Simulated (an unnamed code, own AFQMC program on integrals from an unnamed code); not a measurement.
# C3H10AlNO, singlet: energetics from AFQMC and coupled cluster

```tsv
atom	x (Å)	y (Å)	z (Å)
C	0.3236	-1.4701	-0.8952
N	0.0876	-0.6659	0.2762
C	0.1178	-1.4320	1.4941
Al	-0.2071	1.0988	0.1950
C	-0.2411	2.0595	-1.4970
O	-0.4624	1.9834	1.6333
H	-0.4342	-2.2718	-1.0137
H	1.3133	-1.9709	-0.8678
H	0.2949	-0.8566	-1.8099
H	1.0962	-1.9299	1.6542
H	-0.6515	-2.2312	1.5074
H	-0.0667	-0.7892	2.3696
H	-0.5710	3.0989	-1.3445
H	-0.9214	1.5944	-2.2289
H	0.7573	2.0944	-1.9639
H	-0.4582	1.6654	2.5357
```

Geometry: a PBE0/def2-SVP stationary point, not shown to be a minimum. Basis def2-SVP. Noble-gas cores (and the filled d shells of Ga–Kr and In–Xe) are frozen. AFQMC by an in-house program on the Cholesky factors that the unnamed code writes for its CCSD(T) run. The CISD trial takes its coefficients from CCSD amplitudes. Released means that phaseless walkers are propagated on without the constraint, phases kept. Uncertainties: one standard error, sampling alone.

Best estimates are CCSD(T) at the basis-set limit (def2-TZVPP/QZVPP) plus the step from CCSD(T) to the highest rung at hand in def2-SVP, named in the table (released AFQMC can keep some 10 meV of bias). Fragments are relaxed and keep their bonds. No zero-point, core-correlation or spin–orbit terms. Where CCSD(T) in the larger sets was too dear, only MP2 was extrapolated. Other levels are in def2-SVP, the functionals in def2-TZVP; a dash marks a level that is missing or breaks spin symmetry for a member.

Cautions: C₃H₁₀AlNO (singlet): the released value is read at 0.63 1/Eh with a noise of 18 meV, more than in the cases checked, later times being too noisy (meV from the phaseless value at times in 1/Eh: -20 ± 19 at 0.21, -26 ± 16 at 0.42, -5 ± 18 at 0.63, 19 ± 23 at 0.90); C₃H₉AlN (doublet): the released value is read at 0.90 1/Eh with a noise of 24 meV, more than in the cases checked (meV from the phaseless value at times in 1/Eh: -4 ± 32 at 0.21, 4 ± 25 at 0.42, 7 ± 25 at 0.63, 0 ± 24 at 0.90); HO (doublet): full CI with its own frozen core.

| process | best estimate (kcal/mol) | highest rung |
| --- | --- | --- |
| Al4–O6 → C3H9AlN (doublet) + HO (doublet) | 134.4 ± 0.7 | released AFQMC |
| to free atoms | 1451.1 ± 0.4 | released AFQMC |

Errors against the best estimates in kcal/mol, the processes numbered in the order above:

```csv
level,"error, 1","error, 2"
MP2,-3.0,-64.6
CCSD(T),-9.5,-76.5
ph-AFQMC/CISD,-9.4 ± 0.6,-75.4 ± 0.3
CCSD(T)/CBS,-0.1,-0.9
PBE,-6.6,9.4
r2SCAN,-7.2,-6.8
PBE0,-8.4,-12.8
B3LYP,-7.3,-16.3
wB97M-V,0.1,-2.4
B2PLYP,-3.9,-24.8
```

Cost at the first geometry (cards were shared with other jobs): PBE0/def2-SVP, 8.5 s on 1 thread of AMD EPYC 7R13 Processor (Zen 3), with other jobs on the host; RCCSD(T)/def2-SVP, 5.5 s on 1 × NVIDIA H100 80GB HBM3 with 1 thread of AMD EPYC 7R13 Processor (Zen 3), on a shared host.

Best estimates are given only where the step beyond CCSD(T) is under 0.3 eV and no member's determinant is very poor (T1 over 0.05, or 0.07 for open shells, ⟨S²⟩ too high by 0.3, two states mixed), so the hardest cases are missing from such tables.

The functionals ran in a triple-zeta set and keep a basis error of their own, a few kJ/mol for each bond in atomization energies and more for double hybrids, so close places among them and the extrapolated levels can swap.

Each member of a difference takes its own highest rung, so a best estimate needn't equal the limit plus the step of one row. Released energies are given only where the last usable release times agree within the noise; a slower fall can still hide under it.
